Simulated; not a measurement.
# Cohesive energy of Ta (bcc, Im-3m) (energy to part it into free atoms): levels of theory

Subject: the cohesive energy of Ta (bcc, Im-3m) (energy to part it into free atoms). Reaction: Ta (bcc) → Ta (atom). The value is per atom of the solid.

An isolated Ta atom (quartet) in a box of 11 × 11 × 12 Å.

The program with PAW potentials; structures come from PBE relaxations, nuclei static, no net charge. The program runs with its PAW set soft_1. Other levels take these structures, unless marked own geometry. The lattices are those relaxed with PBE, so at other levels the solids can be strained, which adds to the spread. A dispersion term (D3(BJ), or D4 for r2SCAN) was computed beside these levels and is taken off wherever the name lacks it. Spin-orbit coupling is left out.

```
Level                  value (eV/atom)
---------------------  ---------------
PBE                               8.13
PBE+D3(BJ)                         [?]
r2SCAN+D4                         8.04
r2SCAN (own geometry)             7.95
```

**Question.** Complete the blanks.

**Answer.** 
- PBE+D3(BJ), value (eV/atom): 8.78

The levels span 0.83 eV/atom, from r2SCAN (own geometry) (7.95) to PBE+D3(BJ) (8.78).
